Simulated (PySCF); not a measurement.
Several orderings of computed values.

Species are written as SMILES; each is one conformer at its optimised geometry, gas phase, non-relativistic unless stated; the electronic structure was computed with PySCF and density fitting.

The conformers computed, where there is a choice (atom-mapped SMILES and torsion angles):
- `[CH3:1]/[N:2]=[CH:3]\[CH2:4][Si:5]([SiH3:6])([SiH3:7])[CH2:8][F:9]`: N2–C3–C4–Si5 93°, C3–C4–Si5–Si6 -173°, C4–Si5–C8–F9 177°
- `[CH3:1][CH:2]([CH3:3])[CH2:4][C@@H:5]([F:6])[S:7](=[O:8])(=[O:9])[Cl:10]`: C1–C2–C4–C5 -171°, C2–C4–C5–F6 67°, C4–C5–S7–O8 68°
- `[CH3:1][CH2:2][C@@H:3]1[CH2:4][P@@H+:5]1[CH2:6][CH3:7]`: C1–C2–C3–C4 151°, C4–P5–C6–C7 -175°
- `[CH3:1][CH2:2][O:3][C:4]1([O:5][C:6]([F:7])([F:8])[F:9])[CH2:10][CH2:11]1`: C1–C2–O3–C4 177°, C2–O3–C4–O5 69°, O3–C4–O5–C6 61°, C4–O5–C6–F7 169°
- `[SiH3:1][P:2]([SiH3:3])[SiH2:4][SH:5]`: Si1–P2–Si4–S5 53°, H–S5–Si4–P2 180°
- `[SiH3:1][SiH2:2][Si@H:3]([SiH3:4])[CH2:5][Cl:6]`: Si1–Si2–Si3–Si4 119°, Si2–Si3–C5–Cl6 60°
- `[CH3:1][NH:2][C@:3]12[CH:4]=[CH:5][C@H:6]1[CH:7]=[CH:8]2`: C1–N2–C3–C4 42°
- `[CH2:1]=[C:2]([CH3:3])[PH2+:4][CH2:5][C:6]([F:7])([F:8])[F:9]`: C1–C2–P4–C5 -120°, C2–P4–C5–C6 56°, P4–C5–C6–F7 -80°

The conformers of `C[C@@H]1CC[P@@H+](C)C1`, `C=C[C@@H]1CN[SiH2]C1` and `CS[Si@@H](OC=O)C(=O)O` aren't listed.

Question: Rank by smallest rotational constant, lowest first (GFN2-xTB).
A. `CCOC1(OC(F)(F)F)CC1` (C6H9F3O2)
B. `P=S` (HPS)
C. `C/N=C\C[Si]([SiH3])([SiH3])CF` (C4H14FNSi3)
D. `CC(C)C[C@@H](F)S(=O)(=O)Cl` (C5H10ClFO2S)
E. `CC[C@@H]1C[P@@H+]1CC` ([C6H14P]+)

Answer: D (0.492 GHz), C (0.549 GHz), A (0.667 GHz), E (1.141 GHz), B (8.106 GHz).

Question: Rank by dipole moment, highest first (PBE0/pcSseg-1 at GFN2-xTB geometries).
A. `[SiH3]P([SiH3])[SiH2]S`
B. `C/N=C\C[Si]([SiH3])([SiH3])CF`
C. `[SiH3][SiH2][Si@H]([SiH3])CCl`
D. `CCOC1(OC(F)(F)F)CC1`
E. `CN[C@]12C=C[C@H]1C=C2`
F. `CC(C)C[C@@H](F)S(=O)(=O)Cl`

Answer: F (4.15 D), D (3.14 D), B (1.98 D), C (1.58 D), E (0.96 D), A (0.44 D).

By how much do the two ends of that ranking differ?

By 3.71 D, between `CC(C)C[C@@H](F)S(=O)(=O)Cl` and `[SiH3]P([SiH3])[SiH2]S`.

Question: Rank by HOMO energy, highest first (PBE0/pcSseg-1 at GFN2-xTB geometries).
A. `CC[C@@H]1C[P@@H+]1CC`
B. `N=[N+]=O`
C. `[SiH3][SiH2][Si@H]([SiH3])CCl`
D. `C/N=C\C[Si]([SiH3])([SiH3])CF`
E. `C=C[C@@H]1CN[SiH2]C1`
F. `CC(C)C[C@@H](F)S(=O)(=O)Cl`
G. `C[C@@H]1CC[P@@H+](C)C1`

Answer: E (-6.54 eV), D (-6.92 eV), C (-8.17 eV), F (-9.16 eV), A (-13.28 eV), G (-13.61 eV), B (-18.42 eV).

By how much do the two ends of that ranking differ?

By 11.88 eV, between `C=C[C@@H]1CN[SiH2]C1` and `N=[N+]=O`.

Question: Rank by HOMO–LUMO gap, lowest first (PBE0/pcSseg-1 at GFN2-xTB geometries).
A. `C=C[C@@H]1CN[SiH2]C1`
B. `C=C(C)[PH2+]CC(F)(F)F`
C. `C/N=C\C[Si]([SiH3])([SiH3])CF`
D. `CC[C@@H]1C[P@@H+]1CC`
E. `CS[Si@@H](OC=O)C(=O)O`
F. `N=[N+]=O`

Answer: C (6.11 eV), E (6.25 eV), A (6.91 eV), B (7.10 eV), D (8.16 eV), F (9.81 eV).

Give the two extremes of that set in kcal/mol.

`C/N=C\C[Si]([SiH3])([SiH3])CF`: 141 kcal/mol; `N=[N+]=O`: 226 kcal/mol.

Timing: 13 timed runs behind this (PBE0/pcSseg-1 NMR shielding; inputs of 3 to 23 atoms) needed 3.3 s to 1.9 min of wall time each (median 80 s), on one thread of various AMD EPYC, Arm Neoverse and Intel Xeon processors (where recorded). Some hosts were shared with other jobs, which can slow a run.
